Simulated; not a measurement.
Job for the program: R-B2PLYP/def2-TZVPPD on CH4 (SMILES C). Files ending in .json are basis or fitting sets from the Basis Set Exchange.

Input:
```yaml
crystal:
  periodic: [false, false, false]
  atoms:
    - {symbol: C, position_ang: [-0.08193111, 0.00140635, -0.31312880]}
    - {symbol: H, position_ang: [-1.03739562, -0.09533839, 0.20060159]}
    - {symbol: H, position_ang: [0.30176182, 1.01278211, -0.18486414]}
    - {symbol: H, position_ang: [0.62756166, -0.71108372, 0.10463248]}
    - {symbol: H, position_ang: [-0.21933825, -0.20103873, -1.37433529]}
basis:
  gaussian:
    orbitals: def2-TZVPPD.json
hamiltonian:
  xc: {name: B2PLYP}
magnetization: {spin_polarized: false}
correlation: {electrons: outside_noble_gas}
scf: {lower_state_search: off}
```

It printed:

```
WARN dft: RAYON_NUM_THREADS=1 ignored (pool sized by the plan → 1); use --threads N
Functional definition: B2PLYP
these checks for a lower state are left out or cut short: stability, starts, cluster_reference, orbital_swaps, neighbouring_geometries, increment
integrals: 0.05 GiB planned
575 factors; integrals over basis functions are off by at most 9.7e-4 eV
mean field: 0.22 GiB planned
mean field evaluation 1: about -1097.1494 eV, gradient 3.6e1 eV
mean field evaluation 2: about -1097.1482 eV, gradient 3.6e1 eV
mean field evaluation 4: about -1099.9722 eV, gradient 6.7e-1 eV
mean field evaluation 8: about -1099.9738 eV, gradient 8.9e-4 eV
mean field -1099.97375515 eV, -40.4232899129 hartree, gradient 7.2e-7 eV, S^2 0.000000; 0 other end points of the search recorded, 0 dependent functions left out
1 core orbitals not correlated
reference -1099.97386760 eV, -40.4232940453 hartree; 4, 4 occupied and 100, 100 virtual orbitals, 575 factors
second order -6.46380840 eV of doubles, -0.00000000 eV of singles
Total energy: -1101.71909587 eV, -40.4874300012 hartree
Checks for a lower state left out: stability, starts, cluster_reference, orbital_swaps, neighbouring_geometries, increment
```

The calculation finished and met its thresholds.

Cost: around 0.8 core-seconds (rough).
